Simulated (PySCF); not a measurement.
Gas-phase reaction: HCl + C4H8 (1-butene) = C2H3Cl + C2H6

Method: PySCF energies plus ideal-gas RRHO corrections (1 bar). † marks an energy on the PBE0/def2-TZVP geometry and frequencies. CCSD(T) freezes the core. All species are closed-shell singlets. B3LYP is the form with VWN-RPA correlation. CCSD(T) isn't extrapolated to the basis-set limit.

```tsv
level	ΔH°(298 K), kJ
B3LYP/def2-TZVP†	[?]
BLYP/def2-TZVP†	11
CCSD(T)/def2-SVP†	36
HF/def2-TZVP†	[?]
r2SCAN/def2-TZVP†	20
```

### Question
Some entries are withheld; supply them.

### Answer

- B3LYP/def2-TZVP†, ΔH°(298 K), kJ: 16
- HF/def2-TZVP†, ΔH°(298 K), kJ: 25
